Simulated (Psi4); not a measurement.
# wB97X-V/def2-SVP run of C3H5F (allyl fluoride), part 2 of 2

Psi4 1.11.

## Step 3: The triplet

Contents of c3h5f.xyz:

```xyz
9
C3H5F
C     -0.578000     1.122500    -0.608000
C      0.352500     0.215400    -0.353400
C      0.200500    -0.852800     0.668500
F      0.430500    -2.098200     0.102300
H     -0.422500     1.909200    -1.336700
H     -1.531700     1.114000    -0.089100
H      1.299800     0.230700    -0.886500
H      0.929800    -0.730800     1.477200
H     -0.806800    -0.852300     1.094700
```

Contents of calc.py:

```python
import psi4

psi4.set_memory(1600000000)
psi4.set_num_threads(1)
psi4.core.set_output_file('psi4.out', False)

with open('c3h5f.xyz') as f:
    atoms = ''.join(f.readlines()[2:])
molecule = psi4.geometry('0 3\n' + atoms + 'symmetry c1')

psi4.set_options({
    'basis': 'def2-SVP',
    'reference': 'uks',
    'puream': True,
    'e_convergence': 1e-09,
    'd_convergence': 1e-08,
    'scf_type': 'pk',
    'dft_radial_points': 99,
    'dft_spherical_points': 590,
    'maxiter': 200,
})

e_tot = psi4.energy("WB97X-V")
print(f'WB97X-V energy: {e_tot:.10f} Eh')
```

Command:

```bash
$ python calc.py
```

psi4.out:

```text
=> Loading Basis Set <=

    Name: DEF2-SVP
    Role: ORBITAL
    Keyword: BASIS

         ---------------------------------------------------------
                                   SCF
                              UKS Reference
                        1 Threads,   1525 MiB Core
         ---------------------------------------------------------

  ==> Geometry <==

    Molecular point group: c1
    Full point group: C1

    Geometry (in Angstrom), charge = 0, multiplicity = 3:

       Center              X                  Y                   Z               Mass
    ------------   -----------------  -----------------  -----------------  -----------------
         C           -0.700311070166     1.661452491142    -0.586186444135    12.000000000000
         C            0.230188929834     0.754352491142    -0.331586444135    12.000000000000
         C            0.078188929834    -0.313847508858     0.690313555865    12.000000000000
         F            0.308188929834    -1.559247508858     0.124113555865    18.998403162730
         H           -0.544811070166     2.448152491142    -1.314886444135     1.007825032230
         H           -1.654011070166     1.652952491142    -0.067286444135     1.007825032230
         H            1.177488929834     0.769652491142    -0.864686444135     1.007825032230
         H            0.807488929834    -0.191847508858     1.499013555865     1.007825032230
         H           -0.929111070166    -0.313347508858     1.116513555865     1.007825032230

  Running in c1 symmetry.

  Rotational constants: A =      0.94289  B =      0.14308  C =      0.13850 [cm^-1]
  Rotational constants: A =  28267.25217  B =   4289.34224  C =   4152.16178 [MHz]
  Nuclear repulsion =  114.580608246719862

  Charge       = 0
  Multiplicity = 3
  Electrons    = 32
  Nalpha       = 17
  Nbeta        = 15

  ==> Algorithm <==

  SCF Algorithm Type is PK.
  DIIS enabled.
  MOM disabled.
  Fractional occupation disabled.
  Guess Type is SAD.
  Energy threshold   = 1.00e-09
  Density threshold  = 1.00e-08
  Integral threshold = 1.00e-12

  ==> Primary Basis <==

  Basis Set: DEF2-SVP
    Blend: DEF2-SVP
    Number of shells: 39
    Number of basis functions: 81
    Number of Cartesian functions: 85
    Spherical Harmonics?: true
    Max angular momentum: 2

  ==> DFT Potential <==

   => LibXC <=

    Version 7.1.2

   => Composite Functional: WB97X-V <=

    wB97X-V Hyb-GGA Exchange-Correlation Functional

    Deriv               =              1
    GGA                 =           TRUE
    Meta                =          FALSE

    Exchange Hybrid     =           TRUE
    MP2 Hybrid          =          FALSE

   => Exchange-Correlation Functionals <=

    1.0000   wB97X-V range-separated functional

   => Exact (HF) Exchange <=

    0.8330            HF,LR [omega = 0.3000]
    0.1670               HF

   => LibXC Density Thresholds  <==

    XC_HYB_GGA_XC_WB97X_V:  1.00E-14

   => VV10 Non-Local Parameters <=

    VV10 B              =     6.0000E+00
    VV10 C              =     1.0000E-02

   => Molecular Quadrature <=

    Radial Scheme          =       TREUTLER
    Pruning Scheme         =           NONE
    Nuclear Scheme         =       TREUTLER

    Blocking Scheme        =         OCTREE
    BS radius alpha        =              1
    Pruning alpha          =              1
    Radial Points          =             99
    Spherical Points       =            590
    Total Points           =         497498
    Total Blocks           =           3569
    Max Points             =            256
    Max Functions          =             80
    Weights Tolerance      =       1.00E-15

  ==> Integral Setup <==

  Using in-core PK algorithm.
   Calculation information:
      Number of atoms:                   9
      Number of AO shells:              39
      Number of primitives:             73
      Number of atomic orbitals:        85
      Number of basis functions:        81

      Integral cutoff                 1.00e-12
      Number of threads:                 1

  Performing in-core PK
  Using 16548543 doubles for integral storage.
  We computed 290642 shell quartets total.
  Whereas there are 304590 unique shell quartets.

  Computing range-separated integrals for PK
  We computed 290642 wK shell quartets total.
  Whereas there are 304590 wK unique shell quartets.

  ==> DiskJK: Disk-Based J/K Matrices <==

    J tasked:                  Yes
    K tasked:                  Yes
    wK tasked:                 Yes
    Omega:               3.000E-01
    Memory [MiB]:              328
    Schwarz Cutoff:          1E-12

  Cached 50.0% of DFT collocation blocks in 0.486 [GiB].

  Minimum eigenvalue in the overlap matrix is 2.4449559269E-03.
  Reciprocal condition number of the overlap matrix is 4.4044130701E-04.
    Using symmetric orthogonalization.

  ==> Pre-Iterations <==

  SCF Guess: Superposition of Atomic Densities via on-the-fly atomic UHF (no occupation information).

   -------------------------
    Irrep   Nso     Nmo
   -------------------------
     A         81      81
   -------------------------
    Total      81      81
   -------------------------

  ==> Iterations <==

                        Total Energy        Delta E     RMS |[F,P]|

   @UKS iter SAD:  -216.22126236841805   -2.16221e+02   0.00000e+00
   @UKS iter   1:  -216.46929488965083   -2.48033e-01   6.98288e-03 ADIIS/DIIS
   @UKS iter   2:  -216.53535574098905   -6.60609e-02   7.08173e-03 ADIIS/DIIS
   @UKS iter   3:  -216.70838965338928   -1.73034e-01   1.09461e-03 ADIIS/DIIS
   @UKS iter   4:  -216.72012448087352   -1.17348e-02   8.28196e-04 ADIIS/DIIS
   @UKS iter   5:  -216.72717458060498   -7.05010e-03   3.35056e-04 ADIIS/DIIS
   @UKS iter   6:  -216.72978436388541   -2.60978e-03   1.68417e-04 ADIIS/DIIS
   @UKS iter   7:  -216.73037006703052   -5.85703e-04   5.90629e-05 DIIS
   @UKS iter   8:  -216.73042827703651   -5.82100e-05   2.44736e-05 DIIS
   @UKS iter   9:  -216.73043869711725   -1.04201e-05   8.66228e-06 DIIS
   @UKS iter  10:  -216.73044054017060   -1.84305e-06   4.05392e-06 DIIS
   @UKS iter  11:  -216.73044092276015   -3.82590e-07   1.78340e-06 DIIS
   @UKS iter  12:  -216.73044101301434   -9.02542e-08   6.88543e-07 DIIS
   @UKS iter  13:  -216.73044102799184   -1.49775e-08   3.46789e-07 DIIS
   @UKS iter  14:  -216.73044103020931   -2.21746e-09   1.50056e-07 DIIS
   @UKS iter  15:  -216.73044103075912   -5.49818e-10   5.48110e-08 DIIS
   @UKS iter  16:  -216.73044103083961   -8.04903e-11   1.90250e-08 DIIS
   @UKS iter  17:  -216.73044103084874   -9.12337e-12   7.49067e-09 DIIS
  Energy and wave function converged.

  ==> Post-Iterations <==

   Electrons on quadrature grid:
      Nalpha   =   17.0000002065 ; deviation = 2.065e-07
      Nbeta    =   15.0000003233 ; deviation = 3.233e-07
      Ntotal   =   32.0000005298 ; deviation = 5.298e-07

   @Spin Contamination Metric:   5.461159545E-03
   @S^2 Expected:                2.000000000E+00
   @S^2 Observed:                2.005461160E+00
   @S   Expected:                1.000000000E+00
   @S   Observed:                1.000000000E+00

    Orbital Energies [Eh]
    ---------------------

    Alpha Occupied:

       1A    -24.728855     2A    -10.355059     3A    -10.290729
       4A    -10.289603     5A     -1.285206     6A     -0.954071
       7A     -0.817831     8A     -0.702763     9A     -0.623578
      10A     -0.601811    11A     -0.587873    12A     -0.548858
      13A     -0.497684    14A     -0.466098    15A     -0.438988
      16A     -0.433500    17A     -0.211758

    Alpha Virtual:

      18A      0.161102    19A      0.169238    20A      0.188639
      21A      0.228290    22A      0.236802    23A      0.256842
      24A      0.351639    25A      0.435477    26A      0.487094
      27A      0.523555    28A      0.533293    29A      0.568305
      30A      0.602703    31A      0.631447    32A      0.660586
      33A      0.717837    34A      0.736635    35A      0.748618
      36A      0.763214    37A      0.773464    38A      0.784661
      39A      0.805780    40A      0.898677    41A      0.940123
      42A      1.189174    43A      1.216724    44A      1.291345
      45A      1.302149    46A      1.332623    47A      1.429481
      48A      1.490697    49A      1.543427    50A      1.713181
      51A      1.726238    52A      1.755063    53A      1.803045
      54A      1.833596    55A      1.854444    56A      1.888923
      57A      1.901661    58A      1.955964    59A      1.992060
      60A      2.014315    61A      2.030537    62A      2.094045
      63A      2.197711    64A      2.275204    65A      2.312012
      66A      2.378038    67A      2.475636    68A      2.516404
      69A      2.597702    70A      2.647759    71A      2.825909
      72A      2.885808    73A      2.914079    74A      3.031389
      75A      3.135783    76A      3.246341    77A      3.258392
      78A      3.390790    79A      3.481051    80A      3.513127
      81A      3.883285

    Beta Occupied:

       1A    -24.727370     2A    -10.355717     3A    -10.279144
       4A    -10.278145     5A     -1.281229     6A     -0.911741
       7A     -0.799192     8A     -0.676736     9A     -0.612887
      10A     -0.588269    11A     -0.578243    12A     -0.537413
      13A     -0.488023    14A     -0.439295    15A     -0.431284

    Beta Virtual:

      16A     -0.081039    17A      0.138157    18A      0.164808
      19A      0.173491    20A      0.197186    21A      0.232901
      22A      0.245299    23A      0.269471    24A      0.363817
      25A      0.445150    26A      0.500547    27A      0.528025
      28A      0.545137    29A      0.586301    30A      0.633517
      31A      0.656858    32A      0.709802    33A      0.733808
      34A      0.746751    35A      0.757374    36A      0.773861
      37A      0.788084    38A      0.793434    39A      0.814372
      40A      0.903246    41A      0.960058    42A      1.192763
      43A      1.231982    44A      1.305423    45A      1.324522
      46A      1.375127    47A      1.432324    48A      1.492730
      49A      1.556168    50A      1.718589    51A      1.735452
      52A      1.766297    53A      1.811493    54A      1.840336
      55A      1.870155    56A      1.907961    57A      1.924153
      58A      1.975615    59A      1.997415    60A      2.016249
      61A      2.057451    62A      2.114615    63A      2.220713
      64A      2.292474    65A      2.330442    66A      2.394620
      67A      2.510130    68A      2.532281    69A      2.637996
      70A      2.668114    71A      2.833905    72A      2.900943
      73A      2.922532    74A      3.040659    75A      3.146782
      76A      3.248332    77A      3.261115    78A      3.402278
      79A      3.484687    80A      3.518343    81A      3.886307

    Final Occupation by Irrep:
              A
    DOCC [    15 ]
    SOCC [     2 ]
    NA   [    17 ]
    NB   [    15 ]

  @UKS Final Energy:  -216.73044103084874

   => Energetics <=

    Nuclear Repulsion Energy =            114.5806082467198621
    One-Electron Energy =                -522.5811620272352229
    Two-Electron Energy =                 211.0357594860280415
    DFT Exchange-Correlation Energy =     -19.8942427302255496
    Empirical Dispersion Energy =           0.0000000000000000
    VV10 Nonlocal Energy =                  0.1285959938641415
    Total Energy =                       -216.7304410308487377

  UHF NO Occupations:
  HONO-2 :   15  A 1.9989034
  HONO-1 :   16  A 1.0000000
  HONO-0 :   17  A 1.0000000
  LUNO+0 :   18  A 0.0010966
  LUNO+1 :   19  A 0.0007766
  LUNO+2 :   20  A 0.0002964
  LUNO+3 :   21  A 0.0002550

Computation Completed

Properties will be evaluated at   0.000000,   0.000000,   0.000000 [a0]

Properties computed using the SCF density matrix

 Multipole Moments:

 ------------------------------------------------------------------------------------
     Multipole            Electronic (a.u.)      Nuclear  (a.u.)        Total (a.u.)
 ------------------------------------------------------------------------------------

 L = 1.  Multiply by 2.5417464519 to convert [e a0] to [Debye]
 Dipole X            :          1.2782307           -1.3622171           -0.0839864
 Dipole Y            :         -4.8824455            5.5635044            0.6810589
 Dipole Z            :          0.0085709            0.2285317            0.2371027
 Magnitude           :                                                    0.7260252

 ------------------------------------------------------------------------------------

	total time  =        148 seconds =       2.47 minutes
```

On the terminal:

```text
WB97X-V energy: -216.7304410308 Eh
```

Run time: 2.5 min. Hardware: 1 thread of Intel Xeon Platinum 8488C (Sapphire Rapids), shared host; peak memory 0.88 GiB.

## Step 4: What came out

This closing draws on all 2 parts.

Level: wB97X-V/def2-SVP.

```
                                        quantity          value
                           singlet: total energy  -216.90010 Eh
                          singlet: dipole moment         1.83 D
                            singlet: HOMO energy      -10.36 eV
                            singlet: LUMO energy        2.35 eV
                          singlet: HOMO–LUMO gap       12.70 eV
                           triplet: total energy  -216.73044 Eh
                          triplet: dipole moment         1.85 D
     triplet: HOMO energy (highest over α and β)       -5.76 eV
      triplet: LUMO energy (lowest over α and β)       -2.21 eV
                                   triplet: ⟨S²⟩          2.005
vertical energy of the triplet above the singlet       4.617 eV
```

At this shape the triplet lies 4.62 eV (106 kcal/mol) above the singlet.
